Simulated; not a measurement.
# Molecular dynamics of BH₄NO

Input:

```yaml
crystal:
  periodic: [false, false, false]
  atoms:
    - { symbol: B, position_ang: [-0.098469, 0.065525, 0.005966] }
    - { symbol: O, position_ang: [-0.004575, -0.247263, 1.331468] }
    - { symbol: H, position_ang: [-0.840776, -0.505732, 1.730806] }
    - { symbol: H, position_ang: [0.922568, 0.408532, -0.545127] }
    - { symbol: "N", position_ang: [-1.292262, 0.009413, -0.735501] }
    - { symbol: H, position_ang: [-2.194368, -0.258826, -0.363698] }
    - { symbol: H, position_ang: [-1.316018, 0.24695, -1.716814] }
basis:
  gaussian: { orbitals: def2-SVP }
hamiltonian:
  xc: pbe0
md:
  timestep: 0.25
  n_steps: 300
  ensemble: nve
  temperature: 400.0
  initial_velocities: maxwell_boltzmann
  seed: 65522
```

Command:

```bash
$ dft run input.yaml --threads 1 --pin off --max-ram 2048MiB --backend cpu --events-out ev --progress --plain --runs-dir out
```

It starts from a relaxed structure.

Output, in part (step lines, the closing report, with atoms numbered from 0):

```
md step     0: t =     0.00 fs  T =   400.0 K  F+E_penalty+E_count = -4272.79824494 eV  E_kin = 0.258520 eV  conserved = -4272.53972495 eV  (21 SCF iters)
md step     1: t =     0.25 fs  T =   398.3 K  F+E_penalty+E_count = -4272.79715547 eV  E_kin = 0.257431 eV  conserved = -4272.53972474 eV  (25 SCF iters)
md step     2: t =     0.50 fs  T =   393.4 K  F+E_penalty+E_count = -4272.79396428 eV  E_kin = 0.254248 eV  conserved = -4272.53971598 eV  (25 SCF iters)
md step     3: t =     0.75 fs  T =   385.5 K  F+E_penalty+E_count = -4272.78882632 eV  E_kin = 0.249126 eV  conserved = -4272.53969987 eV  (25 SCF iters)
md step     4: t =     1.00 fs  T =   375.0 K  F+E_penalty+E_count = -4272.78201284 eV  E_kin = 0.242335 eV  conserved = -4272.53967816 eV  (25 SCF iters)
md step     5: t =     1.25 fs  T =   362.4 K  F+E_penalty+E_count = -4272.77388329 eV  E_kin = 0.234230 eV  conserved = -4272.53965321 eV  (25 SCF iters)
md step     6: t =     1.50 fs  T =   348.5 K  F+E_penalty+E_count = -4272.76484980 eV  E_kin = 0.225223 eV  conserved = -4272.53962699 eV  (25 SCF iters)
md step     7: t =     1.75 fs  T =   333.8 K  F+E_penalty+E_count = -4272.75534119 eV  E_kin = 0.215739 eV  conserved = -4272.53960191 eV  (25 SCF iters)
[... lines left out ...]
md step   297: t =    74.25 fs  T =   228.4 K  F+E_penalty+E_count = -4272.68716465 eV  E_kin = 0.147620 eV  conserved = -4272.53954436 eV  (22 SCF iters)
md step   298: t =    74.50 fs  T =   230.1 K  F+E_penalty+E_count = -4272.68825534 eV  E_kin = 0.148698 eV  conserved = -4272.53955716 eV  (23 SCF iters)
md step   299: t =    74.75 fs  T =   232.7 K  F+E_penalty+E_count = -4272.68997331 eV  E_kin = 0.150401 eV  conserved = -4272.53957261 eV  (22 SCF iters)
md step   300: t =    75.00 fs  T =   235.9 K  F+E_penalty+E_count = -4272.69207215 eV  E_kin = 0.152483 eV  conserved = -4272.53958920 eV  (23 SCF iters)
Total energy: -4272.69209363 eV, -157.0185383063 hartree
Atom 0 at    -0.070273     0.063119    -0.000016 Å, force    -2.008619    -0.463141     0.314977 eV/Å
Atom 1 at    -0.012740    -0.248810     1.327229 Å, force     0.426253    -0.013376     0.372688 eV/Å
Atom 2 at    -0.826220    -0.420236     1.822455 Å, force     0.207192     0.071619    -0.578815 eV/Å
Atom 3 at     0.919850     0.384566    -0.572763 Å, force     0.446957     0.181434    -0.110669 eV/Å
Atom 4 at    -1.302850     0.005534    -0.724893 Å, force     0.707293     0.645437    -1.169518 eV/Å
Atom 5 at    -2.214517    -0.348392    -0.476437 Å, force     0.052797    -0.044354     0.505097 eV/Å
Atom 6 at    -1.333363     0.379234    -1.684050 Å, force     0.168125    -0.377620     0.666239 eV/Å
Dipole moment:    -0.585187    -0.048276    -0.096007 e Å
```

The steps, from the saved trajectory:

| time (fs) | T (K) | potential energy less start (eV) | conserved less start (meV/atom) |
| --- | --- | --- | --- |
| 0.0 | 400 | 0.000 | 0.00 |
| 2.5 | 291 | 0.070 | 0.02 |
| 5.0 | 209 | 0.124 | 0.02 |
| 7.5 | 140 | 0.168 | 0.03 |
| 10.0 | 152 | 0.161 | 0.02 |
| 12.5 | 205 | 0.126 | 0.01 |
| 15.0 | 173 | 0.147 | 0.02 |
| 17.5 | 131 | 0.174 | 0.02 |
| 20.0 | 94 | 0.198 | 0.02 |
| 22.5 | 109 | 0.188 | 0.02 |
| 25.0 | 186 | 0.138 | 0.02 |
| 27.5 | 237 | 0.105 | 0.01 |
| 30.0 | 246 | 0.100 | 0.02 |
| 32.5 | 275 | 0.081 | 0.01 |
| 35.0 | 237 | 0.106 | 0.02 |
| 37.5 | 258 | 0.092 | 0.02 |
| 40.0 | 267 | 0.086 | 0.02 |
| 42.5 | 245 | 0.100 | 0.02 |
| 45.0 | 223 | 0.115 | 0.01 |
| 47.5 | 135 | 0.172 | 0.03 |
| 50.0 | 128 | 0.176 | 0.02 |
| 52.5 | 124 | 0.179 | 0.02 |
| 55.0 | 145 | 0.165 | 0.02 |
| 57.5 | 190 | 0.136 | 0.01 |
| 60.0 | 177 | 0.144 | 0.02 |
| 62.5 | 193 | 0.134 | 0.02 |
| 65.0 | 206 | 0.126 | 0.02 |
| 67.5 | 238 | 0.105 | 0.02 |
| 70.0 | 278 | 0.079 | 0.02 |
| 72.5 | 255 | 0.094 | 0.02 |
| 75.0 | 236 | 0.106 | 0.02 |

All steps were run. The conserved energy stayed within 0.028 meV per atom of its start (net change 0.019 meV per atom), so the integration is sound. The temperature averaged 0.51 of the 400 K drawn at the start: a run that starts near a minimum puts about half its kinetic energy into the potential. A run of 0.075 ps of so small a system gives no equilibrium averages.

The same pairs are bonded in the first frame and the last. Pairs count as bonded within 1.25 times the sum of covalent radii (0.12 Å more for H–H).

Last frame:

```xyz
7
Properties=species:S:1:pos:R:3
B -0.070 0.063 0.000
O -0.013 -0.249 1.327
H -0.826 -0.420 1.823
H 0.920 0.385 -0.573
N -1.303 0.005 -0.725
H -2.215 -0.348 -0.476
H -1.333 0.379 -1.684
```

Time of the run: 2.9 min on 1 thread of AMD EPYC 9R45 96-Core Processor (Zen 5) (shared host), peak memory 0.12 GiB.
